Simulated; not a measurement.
in.yaml

```yaml
crystal:
  periodic: [false, false, false]
  atoms:
    - {symbol: Al, position_ang: [-0.006129, -0.094551, 1.763443]}
    - {symbol: P, position_ang: [-0.006962, 0.174169, -0.640693]}
    - {symbol: B, position_ang: [0.041002, -0.407761, -2.475320]}
    - {symbol: H, position_ang: [-0.061775, 1.552421, -0.967367]}
basis:
  gaussian: {orbitals: def2-SVP}
hamiltonian: {xc: pbe0}
correlation: {active_space: {window: {electrons: 2, orbitals: 2}}}
scf: {lower_state_search: full}
```

```sh
$ dft run in.yaml --threads 1 --pin off --events-out ev --progress --plain --max-ram 2393MiB
```

(1) One thing in this input was set wrong on purpose, beside settings that are merely unusual. What is the gravest fault, and what does the program do?

## Answers

(1) Active space on a functional. How the run ends: refused.
```
Error: invalid value for `correlation.active_space`: it starts from restricted Hartree–Fock orbitals; set hamiltonian.xc: hf without magnetization.spin_polarized
```

Run time: the calculation behind this (4 atoms in its input) lasted 0.03 s of wall time on one thread of Intel Xeon at 2.5 GHz. The host was shared, so the time is rough. The program was a development build.
